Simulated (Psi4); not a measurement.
**wB97X-V/6-311+G(d,p) run of C2H2ClF (1-chloro-2-fluoroethylene)**

What is the vertical singlet–triplet gap of C2H2ClF (1-chloro-2-fluoroethylene) at wB97X-V/6-311+G**? 

Program for the calculation: Psi4 1.11.

### Step 1. The structure to begin with

C2H2ClF has 6 atoms, charge 0, and is taken as a singlet. As SMILES, `F/C=C/Cl`. Geometry: relaxed at PBE0-D4/def2-TZVP.

Bond lengths: F1–C2 1.333 Å, C2–C3 1.320 Å, C3–Cl4 1.713 Å, C2–H5 1.083 Å, C3–H6 1.081 Å. Angles: F1–C2–C3 120.7°, C2–C3–Cl4 121.4°, F1–C2–H5 113.8°, C3–C2–H5 125.5°, C2–C3–H6 122.6°, Cl4–C3–H6 116.0°.

### Step 2. A single-point energy at wB97X-V/6-311+G(d,p)

input.inp reads:

```
memory 1.6 GB

molecule mol {
  F
  C 1 1.332819
  C 2 1.320375 1 120.68311
  Cl 3 1.712606 2 121.38581 1 179.96454
  H 2 1.083009 3 125.50276 4 0.04933
  H 3 1.081444 2 122.64231 5 -179.94835
  symmetry c1
}

set {
  basis 6-311+G**
  puream true
  e_convergence 1e-09
  d_convergence 1e-08
  scf_type pk
  dft_radial_points 99
  dft_spherical_points 590
}

e, wfn = energy("wb97x-v", return_wfn=True)
print_variables()
```

Started as:

```console
$ psi4 -n 1 input.inp input.out
```

input.out:

```text
[...]
  Running in c1 symmetry.
[...]
  Nuclear repulsion =  140.994076070093001
[...]
  Multiplicity = 1
[...]
  Nalpha       = 20
  Nbeta        = 20
[...]
    Number of basis functions: 108
[...]
   @RKS iter   1:  -637.28534886620025   -3.56161e-01   3.63735e-03 DIIS/ADIIS
[...]
   @RKS iter  12:  -637.35563854016652   -6.93490e-12   4.90103e-09 DIIS
[...]
    Orbital Energies [Eh]
    ---------------------
    Doubly Occupied:
       1A   -101.559649     2A    -24.788961     3A    -10.374618
       4A    -10.340650     5A     -9.584288     6A     -7.342239
       7A     -7.331411     8A     -7.331275     9A     -1.381766
      10A     -1.030018    11A     -0.893487    12A     -0.744765
      13A     -0.669324    14A     -0.631790    15A     -0.602519
      16A     -0.547824    17A     -0.512494    18A     -0.489075
      19A     -0.434255    20A     -0.362215
[...]
  @RKS Final Energy:  -637.35563854016652
   => Energetics <=
    Nuclear Repulsion Energy =            140.9940760700930014
    One-Electron Energy =               -1157.8389364042341185
    Two-Electron Energy =                 416.2204698834410692
    DFT Exchange-Correlation Energy =     -36.8946915631564849
    Empirical Dispersion Energy =           0.0000000000000000
    VV10 Nonlocal Energy =                  0.1634434736900483
    Total Energy =                       -637.3556385401665239
[...]
 Multipole Moments:
 ------------------------------------------------------------------------------------
     Multipole            Electronic (a.u.)      Nuclear  (a.u.)        Total (a.u.)
 ------------------------------------------------------------------------------------
 L = 1.  Multiply by 2.5417464519 to convert [e a0] to [Debye]
 Dipole X            :          0.0002593           -0.0001055            0.0001538
 Dipole Y            :          0.0401299            0.0282749            0.0684047
 Dipole Z            :          0.3823922           -0.3541713            0.0282209
 Magnitude           :                                                    0.0739976
[...]
```

Run time: 47 s. Hardware: 1 thread of AMD EPYC 9R45 (Zen 5), shared host; peak memory 0.73 GiB.

### Step 3. The triplet

run_ase.py reads:

```python
import numpy as np
from ase.calculators.psi4 import Psi4
from ase import Atoms

atoms = Atoms(['F', 'C', 'C', 'Cl', 'H', 'H'], positions=[
    [-0.308300, 1.774900, 0.089700],
    [-0.015000, 0.565100, -0.386500],
    [0.005100, -0.486500, 0.411700],
    [0.378700, -2.049200, -0.181100],
    [0.191800, 0.551900, -1.449500],
    [-0.210300, -0.420200, 1.469400],
])
calc = Psi4(atoms=atoms, method='wb97x-v', basis='6-311+G**', memory='1600MB', num_threads=1, charge=0, multiplicity=3, label='c2h2clf', reference='uks')
calc.psi4.set_options({'puream': True, 'e_convergence': 1e-09, 'd_convergence': 1e-08, 'scf_type': 'pk', 'dft_radial_points': 99, 'dft_spherical_points': 590, 'maxiter': 200})
atoms.calc = calc

print(f'energy: {atoms.get_potential_energy():.6f} eV')
```

Started as:

```console
$ python run_ase.py
```

c2h2clf.dat:

```text
[...]
  Running in c1 symmetry.
[...]
  Nuclear repulsion =  140.994058844754903
[...]
  Multiplicity = 3
[...]
  Nalpha       = 21
  Nbeta        = 19
[...]
    Number of basis functions: 108
[...]
   @UKS iter   1:  -637.03762212181744   -1.08435e-01   4.83608e-03 ADIIS/DIIS
[...]
   @UKS iter  14:  -637.19795004910100   -1.64846e-11   7.71661e-09 DIIS
[...]
   @S^2 Observed:                2.006718438E+00
[...]
    Orbital Energies [Eh]
    ---------------------
    Alpha Occupied:
       1A   -101.582357     2A    -24.798411     3A    -10.353547
       4A    -10.340277     5A     -9.605360     6A     -7.362223
       7A     -7.355345     8A     -7.351842     9A     -1.387983
      10A     -1.049357    11A     -0.918371    12A     -0.753101
      13A     -0.674613    14A     -0.639516    15A     -0.626222
      16A     -0.557825    17A     -0.524575    18A     -0.515603
      19A     -0.448194    20A     -0.415459    21A     -0.212598
    Alpha Virtual:
      22A      0.066323    23A      0.067977    24A      0.079064
      25A      0.105143    26A      0.109603    27A      0.132728
[...]
  @UKS Final Energy:  -637.19795004910100
   => Energetics <=
    Nuclear Repulsion Energy =            140.9940588447549032
    One-Electron Energy =               -1157.3769940666227285
    Two-Electron Energy =                 415.9316038253197121
    DFT Exchange-Correlation Energy =     -36.9100512030463435
    Empirical Dispersion Energy =           0.0000000000000000
    VV10 Nonlocal Energy =                  0.1634325504934375
    Total Energy =                       -637.1979500491009958
[...]
 Multipole Moments:
 ------------------------------------------------------------------------------------
     Multipole            Electronic (a.u.)      Nuclear  (a.u.)        Total (a.u.)
 ------------------------------------------------------------------------------------
 L = 1.  Multiply by 2.5417464519 to convert [e a0] to [Debye]
 Dipole X            :          0.1115267           -0.0746452            0.0368815
 Dipole Y            :         -0.5580648            0.3324546           -0.2256102
 Dipole Z            :         -0.1001568            0.1006913            0.0005345
 Magnitude           :                                                    0.2286055
[...]
```

Standard output:

```text
energy: -17339.039393 eV
```

It took 60 s on 1 thread of AMD EPYC 9R45 (Zen 5), shared host; peak memory 0.74 GiB.

### Step 4. Results

Level: wB97X-V/6-311+G**.

| quantity | value |
| --- | --- |
| singlet: total energy | -637.35564 Eh |
| singlet: dipole moment | 0.19 D |
| singlet: HOMO energy | -9.86 eV |
| singlet: LUMO energy | 1.79 eV |
| singlet: HOMO–LUMO gap | 11.65 eV |
| triplet: total energy | -637.19795 Eh |
| triplet: dipole moment | 0.58 D |
| triplet: HOMO energy (highest over α and β) | -5.79 eV |
| triplet: LUMO energy (lowest over α and β) | -2.28 eV |
| triplet: ⟨S²⟩ | 2.007 |
| vertical energy of the triplet above the singlet | 4.291 eV |

In words: At this shape the triplet lies 4.29 eV (99 kcal/mol) above the singlet.
